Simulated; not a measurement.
Cost and result for the atomization energy of C3H6S (`CCC=S`) (10 atoms, 9 bonds).

Z-matrix (Å, degrees):
```
C
C 1 1.528
H 1 1.092 2 110.7
H 1 1.091 2 110.4 3 119.8
H 1 1.093 2 111.4 3 -120.2
C 2 1.486 1 111.5 3 63.3
H 2 1.091 1 111.2 3 -59.4
H 2 1.098 1 108.8 3 -178.2
S 6 1.608 2 126.5 1 -119.8
H 6 1.095 2 114.4 1 59.1
```

The species carries charge 0 and has multiplicity 1. The structure was optimised at the PBE0-D4/def2-TZVP level. It is one conformer, not always the lowest. Program: an electronic-structure code. All runs use 2 threads of an AMD EPYC 7B13 on a shared host. Times are those of one run each, without the atoms' runs, and a repeat can differ threefold. Electronic energies, without spin–orbit coupling; frozen cores. CCSD(T)/CBS adds CCSD(T) − MP2 in def2-TZVPP to the MP2 limit, and its time is that of the two runs behind it. T1 = 0.014; the RHF reference is unstable towards UHF. HSE06 is the plane-wave form, built on full-range PBE exchange.

CCSD(T)/CBS is a level of theory with its own doubt, some kJ/mol a heavy atom from the limit and from the frozen cores, so smaller differences don't rank the functionals.

| level | functions | wall time |
| --- | --- | --- |
| revPBE-D4/def2-TZVPP | 219 | 2.1 s |
| PBE-D4/def2-TZVPP (with forces) | 219 | 2.6 s |
| BHLYP-D4/def2-TZVPP | 219 | 3.1 s |
| HSE06-D4/def2-TZVPP | 219 | 3.3 s |
| CCSD(T)/def2-SVP | 90 | 3.3 s |
| CAM-B3LYP-D4/def2-TZVPP | 219 | 3.6 s |
| r2SCANh-D4/def2-TZVPP | 219 | 4.7 s |
| PBE-QIDH/def2-TZVPP | 219 | 6.5 s |
| ωB97X-V/def2-TZVPP | 219 | 7.5 s |
| B97M-V/def2-TZVPP | 219 | 8.5 s |
| MP2/def2-QZVPP | 421 | 24 s |
| CCSD(T)/def2-TZVPP | 219 | 73 s |
| CCSD(T)/CBS(def2) | – | 97 s |

(1) What atomization energy does each give, and how far from CCSD(T)/CBS? (Best estimate.)

Results:

(1) The program gave:
```tsv
level	atomization (kJ/mol)	difference from CCSD(T)/CBS	per bond
revPBE-D4/def2-TZVPP	3854.8	6.7	0.7
PBE-D4/def2-TZVPP (with forces)	3940.6	92.5	10.3
BHLYP-D4/def2-TZVPP	3746.6	-101.5	-11.3
HSE06-D4/def2-TZVPP	3881.2	33.1	3.7
CCSD(T)/def2-SVP	3682.3	-165.8	-18.4
CAM-B3LYP-D4/def2-TZVPP	3855.7	7.6	0.8
r2SCANh-D4/def2-TZVPP	3841.8	-6.3	-0.7
PBE-QIDH/def2-TZVPP	3841.9	-6.2	-0.7
ωB97X-V/def2-TZVPP	3852.0	3.9	0.4
B97M-V/def2-TZVPP	3866.8	18.7	2.1
MP2/def2-QZVPP	3858.4	10.3	1.1
CCSD(T)/def2-TZVPP	3758.5	-89.6	-10.0
CCSD(T)/CBS(def2)	3848.1	0.0	0.0
```

Leaving LDA and LC-ωPBE aside and taking each functional with its dispersion term where it has one, the values spread over 194.0 kJ/mol, from BHLYP-D4 to PBE-D4. LDA lies +472.5 kJ/mol from PBE without D4, its usual overbinding. From r2SCAN to r2SCAN0 (25 % exact exchange), in def2-TZVPP and without D4, the atomization energy moves by −49.5 kJ/mol: exact exchange takes away binding that semilocal exchange gives to molecules. In def2-TZVPP, CCSD(T) changes the Hartree–Fock value by +917.1 kJ/mol (the triples alone add +59.6 kJ/mol) and MP2 changes it by +964.4 kJ/mol; breaking electron pairs costs correlation energy, which Hartree–Fock lacks.
